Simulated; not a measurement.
Total energies of C6H12, a cluster cut from cubic diamond from the program at HF/def2-TZVP, gas phase (1 Eh = 27.2114 eV = 2625.5 kJ/mol). The reference geometry is relaxed at PBE0-D4/def2-SVP.

Cartesian coordinates in Å:
```
C 1.326 0.579 0.285
C -0.560 -0.945 0.983
C -0.379 -0.179 -1.413
C 0.560 0.945 -0.983
C -1.326 -0.579 -0.285
C 0.379 0.179 1.413
H 1.968 1.417 0.602
H 2.005 -0.266 0.066
H -1.261 -1.192 1.797
H 0.032 -1.859 0.797
H -0.951 0.119 -2.307
H 0.222 -1.058 -1.710
H -0.032 1.859 -0.797
H 1.261 1.192 -1.797
H -2.005 0.266 -0.067
H -1.968 -1.417 -0.602
H -0.222 1.058 1.710
H 0.951 -0.120 2.307
```

```csv
state,geometry,energy (Eh)
charge 0 singlet,reference,-234.28646
charge 1 doublet,reference,-233.90081
free C atom (triplet),–,-37.69248
free H atom (doublet),–,-0.49981
```

(1) Work out the vertical ionisation energy to the doublet.

(2) What is the binding energy per atom against free atoms?

(1) E(charge 1 doublet) − E(charge 0 singlet) = -233.90081 − (-234.28646) = 0.38565 Eh = 10.49 eV. For comparison, −ε of the highest occupied level is 11.57 eV at this level, 1.08 eV more.

(2) Atoms: 6 × (-37.69248) + 12 × (-0.49981) = -232.15260 Eh. Binding: -232.15260 − (-234.28646) = 2.13386 Eh = 58.07 eV, or 3.23 eV for each of 18 atoms (no zero-point energy, no counterpoise term).

Of two timed runs behind this (inputs of 18 atoms), the shorter took 2.1 s of wall time and the longer 36 s, on 4 threads of Arm Neoverse V1. Launch command: `dft run in.yaml --threads 4 --pin off --events-out ev --progress --plain --max-ram 4787MiB`. The hosts were shared, so the times are rough. The program was a development build.
